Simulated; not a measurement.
Species: phosphorus atom, P, charge 0, multiplicity 4.

Total electronic energies in hartree. Correlated levels leave the core frozen unless marked. Open shells are spin-unrestricted. Spin-orbit coupling is left out. Non-relativistic. Basis-set limits of correlation are two-point, X^-3; Hartree-Fock from the larger set (for Q and 5 zeta extrapolated as (X+1)exp(-9√X)). [CCSD(T)-MP2]/basis is that difference in the basis named.

```csv
level,program,energy (Eh)
HF/STO-3G,unnamed code,-336.86877
HF/aug-cc-pVDZ,unnamed code,-340.70996
MP2/cc-pV(D+d)Z,unnamed code,-340.77357
MP2/cc-pVTZ,unnamed code,-340.79958
SCS-MP2/cc-pV(Q+d)Z,unnamed code,-340.80506
CCSD/6-31G,unnamed code,-340.70481
CCSD(T)/cc-pV(T+d)Z,unnamed code,-340.82157
"RI-MP2/CBS(def2-TZVPPD,def2-QZVPPD)+[CCSD(T)-MP2]/def2-TZVPPD",unnamed code,-340.8350
"CCSD(T)/CBS(cc-pV(Q+d)Z,cc-pV(5+d)Z)",unnamed code,-340.8321
```

Totals of different functionals don't rank their quality; only differences between species are comparable.

The program is an electronic-structure code.
